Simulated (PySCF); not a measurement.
Ground-state electric properties of a mixed set of molecules.

All values: PBE0/def2-SVPD (PySCF) at PBE0-D3(BJ)/def2-SVP geometries, gas phase, one conformer each. Core orbitals are frozen in the response; Δα² is half the sum of the squared differences of the principal polarisabilities.

Problem. Rank by HOMO–LUMO gap, lowest first.
A. `C#C/C=C/C(=O)O`
B. `[BH3-][N+]#CCOC(F)F`
C. `C#C[SiH2][SiH2][SiH2][SiH3]`
D. `C1=C[C@H]2[C@@]1(C(=C2)F)OC`
E. `O=c1ccocc1`

Solution. A (5.37 eV), E (5.92 eV), D (6.36 eV), B (6.51 eV), C (7.19 eV).

Problem. Rank by polarisability anisotropy Δα, highest first.
A. pyranone (`O=c1ccocc1`)
B. `[CH:1]#[C:2]/[CH:3]=[CH:4]/[C:5](=[O:6])[OH:7]` with C3–C4–C5–O6 0°, C4–C5–O7–H 180°
C. `[CH:1]#[C:2][SiH2:3][SiH2:4][SiH2:5][SiH3:6]` with C2–Si3–Si4–Si5 -44°, Si3–Si4–Si5–Si6 -49°
D. `[CH3:1][O:2][C@@:3]12[CH:4]=[CH:5][C@@H:6]1[CH:7]=[C:8]2[F:9]` with C1–O2–C3–C4 77°
E. `[BH3-:1][N+:2]#[C:3][CH2:4][O:5][CH:6]([F:7])[F:8]` with C3–C4–O5–C6 -80°, C4–O5–C6–F7 69°

Solution. B (11.06 Å³), E (6.79 Å³), A (5.92 Å³), D (3.66 Å³), C (2.94 Å³).

Problem. Rank by dipole moment, lowest first.
A. `[CH:1]#[C:2]/[CH:3]=[CH:4]/[C:5](=[O:6])[OH:7]` with C3–C4–C5–O6 0°, C4–C5–O7–H 180°
B. `[CH:1]#[C:2][SiH2:3][SiH2:4][SiH2:5][SiH3:6]` with C2–Si3–Si4–Si5 -44°, Si3–Si4–Si5–Si6 -49°
C. `[CH3:1][O:2][C@@:3]12[CH:4]=[CH:5][C@@H:6]1[CH:7]=[C:8]2[F:9]` with C1–O2–C3–C4 77°
D. pyranone, `c1cc(cco1)=O`
E. `[BH3-:1][N+:2]#[C:3][CH2:4][O:5][CH:6]([F:7])[F:8]` with C3–C4–O5–C6 -80°, C4–O5–C6–F7 69°

Solution. B (0.47 D), C (1.16 D), A (1.68 D), D (4.16 D), E (6.92 D).

All values together:

```
                     SMILES    formula  μ (D)  HOMO (eV)  LUMO (eV)  α (Å³)  Δα (Å³)  electrons  α per electron (Å³)  ΔSCF removal energy (eV)
        [BH3-][N+]#CCOC(F)F  C3H6BF2NO   6.92      -7.89      -1.39   10.97     6.79         62                0.177                     10.18
                 O=c1ccocc1     C5H4O2   4.16      -7.26      -1.33    9.37     5.92         50                0.187                      9.23
C#C[SiH2][SiH2][SiH2][SiH3]   C2H10Si4   0.47      -7.73      -0.54   21.04     2.94         78                0.270                      9.33
             C#C/C=C/C(=O)O     C5H4O2   1.68      -7.69      -2.32   10.87    11.06         50                0.217                         –
   CO[C@@]12C=C[C@@H]1C=C2F     C7H7FO   1.16      -7.11      -0.75   11.71     3.66         66                0.177                      9.01
```

Conformers: `[BH3-:1][N+:2]#[C:3][CH2:4][O:5][CH:6]([F:7])[F:8]` with C3–C4–O5–C6 -80°, C4–O5–C6–F7 69°; `[CH:1]#[C:2][SiH2:3][SiH2:4][SiH2:5][SiH3:6]` with C2–Si3–Si4–Si5 -44°, Si3–Si4–Si5–Si6 -49°; `[CH:1]#[C:2]/[CH:3]=[CH:4]/[C:5](=[O:6])[OH:7]` with C3–C4–C5–O6 0°, C4–C5–O7–H 180°; `[CH3:1][O:2][C@@:3]12[CH:4]=[CH:5][C@@H:6]1[CH:7]=[C:8]2[F:9]` with C1–O2–C3–C4 77°.

A dash marks a removal energy that wasn't run or isn't settled.

Run times: 5 timed runs behind this (TDDFT PBE0/def2-SVPD; inputs of 11 to 16 atoms) needed 16 s to 4.9 min of wall time each (median 4.4 min), on one thread of Intel Xeon at 2.7 GHz (where recorded). Some hosts were shared with other jobs.
